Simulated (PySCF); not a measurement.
Do core-level shifts follow atomic charges?

Benzyl fluoride, C7H7F.
Bonds: F1–C2, C2–C3, C3–C4 (aromatic), C4–C5 (aromatic), C5–C6 (aromatic), C6–C7 (aromatic), C7–C8 (aromatic), C3–C8 (aromatic). Hydrogens: H9, H10 on C2; H11 on C4; H12 on C5; H13 on C6; H14 on C7; H15 on C8.

Binding energies: delta-SCF UKS SCAN, pcX-2 on the ionised atom, pcseg-1 elsewhere, spin-free X2C in PySCF 2.14.0. Charges: PBE0/pcSseg-1 ground-state density, for the ionised atom.

```
atom                  environment  C 1s (eV)  Mulliken (e)  IAO (e)  Hirshfeld (e)  ESP (e)
  C6           aromatic CH carbon     290.23        -0.083   -0.154         -0.052   -0.227
  C4           aromatic CH carbon     290.33        -0.044   -0.164         -0.054   -0.330
  C5           aromatic CH carbon     290.35        -0.089   -0.145         -0.049   -0.052
  C3  substituted aromatic carbon     290.52        -0.397   -0.016         -0.008   +0.226
  C2               sp3 C–F carbon     293.21        +0.330   +0.044         +0.029   +0.018
```

Q: How well does each charge scheme correlate with the binding energies over these sites?

A: Hirshfeld: r = 0.89, slope 31.3 eV per e; IAO: r = 0.82, slope 11.0 eV per e; Mulliken: r = 0.79, slope 3.9 eV per e; ESP: r = 0.30, slope 1.8 eV per e. Hirshfeld charges have the highest r, on only 5 points.

Q: The point-charge model writes a binding energy as kq + V + constant, with V the potential of the other atoms' charges at the site. What does it give with the ESP charges?

A: V = Σ 14.40 eV Å × q/r over all other atoms: +1.41 eV at C6, +3.46 eV at C4, -1.17 eV at C5, -4.13 eV at C3, +0.47 eV at C2. Fitting binding energy − V to q gives k = 14.2 eV per e and leaves an rms residual of 0.40 eV, against 1.09 eV for the fit on q alone. The model has no term for differences in relaxation between sites.

One conformer (not necessarily the lowest) at the PBE0-D3(BJ)/def2-SVP geometry, without solvent, vibrations or thermal averaging.

The values belong to the conformer `[F:1][CH2:2][c:3]1[cH:4][cH:5][cH:6][cH:7][cH:8]1`: F1–C2–C3–C4 180°.

Timing: of two timed runs behind this (inputs of 15 atoms), the shorter took 20 s of wall time and the longer 87 s, on one thread (processor not recorded). For example: PBE0/pcSseg-1 NMR shielding, 20 s.
